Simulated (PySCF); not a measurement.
# Telling isomers of C₄H₅FO apart by NMR

Theory: GIAO PBE0/pcSseg-1 shieldings, geometry from PBE0-D3(BJ)/def2-SVP, J: B3LYP/pcJ-1 (spin–dipole term left out of most H,H and C,H couplings), in PySCF 2.14.0 with density-fitted response routines (gas phase, non-relativistic, single conformer, equivalent nuclei averaged).

Scale: 1H, 13C vs TMS (reference shieldings calculated alike). Multiplet labels drop J under 1 Hz and among equivalent protons, and merge close values. Unscaled 3J(H,H) run several per cent high. Vicinal couplings that depend on rotamer populations or ring flexing (ring, CH–CH, X–H and H–F types) are those of the one conformer. One-bond C–F couplings are unscaled and too large by tens of Hz. Shifts are as computed. Against solution values, carbons near 30 ppm lie about +2 ppm off and those near 130 ppm about +5 ppm. Of 1313 compounds with measured shifts, 239 miss one by over three times the rms of a fit or turn the order of signals round; such compounds aren't used in these exercises.

(1) Tabulate the signals of `C/C=C/C(=O)F`, `O=C1CC(F)C1`, `C=C(C=O)CF` and their relative energies.

(2) What is the quickest way to tell O=C1CC(F)C1 from C=C(C=O)CF?

(3) What is the quickest way to tell C/C=C/C(=O)F from C=C(C=O)CF?

(4) What is the quickest way to tell C/C=C/C(=O)F from O=C1CC(F)C1?

Results:

(1) 
```json
{"SMILES": "C/C=C/C(=O)F", "carbon types": "1×C 2×CH 1×CH3", "δC": "164.3, 163.3, 124.5, 21.9", "δH": "7.51 (dq, 1H), 5.77 (ddq, 1H), 2.10 (dd, 3H)", "E rel. (kcal/mol)": "0.0"}
{"SMILES": "O=C1CC(F)C1", "carbon types": "1×C 1×CH 2×CH2", "δC": "201.9, 78.0, 56.3", "δH": "5.01 (m, 1H), 3.33 (m, 2H), 3.09 (m, 2H)", "E rel. (kcal/mol)": "18.7"}
{"SMILES": "C=C(C=O)CF", "carbon types": "1×C 1×CH 2×CH2", "δC": "195.3, 154.5, 139.8, 82.4", "δH": "9.55 (d, 1H), 6.78 (tdd, 1H), 6.27 (dtd, 1H), 5.19 (dt, 2H)", "E rel. (kcal/mol)": "23.2"}
```

Energies are electronic energies at PBE0/pcSseg-1 on these geometries, without zero-point or thermal terms, each for the one conformer computed, which needn't be the lowest.

(2) Count the carbon signals: 3 against 4. The first has an sp3 CH bonded to F at 78.0 ppm, the second an aldehyde carbonyl carbon (CH) at 195.3 ppm. Their most deshielded carbons lie at 201.9 and 195.3 ppm. In the proton spectra the most deshielded non-exchanging signals are 5.01 (m, 1H) and 9.55 (d, J = 5.0 Hz, 1H).

(3) Both give the same number of carbon signals, but DEPT or the intensities differ. The first has an α carbon of a C=C–C=O unit (CH) at 124.5 ppm, the second a β carbon of a C=C–C=O unit (CH2) at 139.8 ppm. Their most deshielded carbons lie at 164.3 and 195.3 ppm. In the proton spectra the most deshielded non-exchanging signals are 7.51 (dq, J = 16.4, 8.5 Hz, 1H) and 9.55 (d, J = 5.0 Hz, 1H).

(4) Count the carbon signals: 4 against 3. The first has a β carbon of a C=C–C=O unit (CH) at 164.3 ppm, the second an sp3 CH2 α to a carbonyl at 56.3 ppm. Their most deshielded carbons lie at 164.3 and 201.9 ppm. In the proton spectra the most deshielded non-exchanging signals are 7.51 (dq, J = 16.4, 8.5 Hz, 1H) and 5.01 (m, 1H).

Wall time of the runs with 11 atoms in the input: PBE0/pcSseg-1 NMR shielding (3 runs), 8.7 to 18 s each; B3LYP/pcJ-1 indirect spin-spin coupling (3 runs), 23 to 36 s each. They ran on one thread of Arm Neoverse V2 (where recorded). The times give a sense of scale, and aren't a controlled comparison. Some hosts were shared with other jobs.
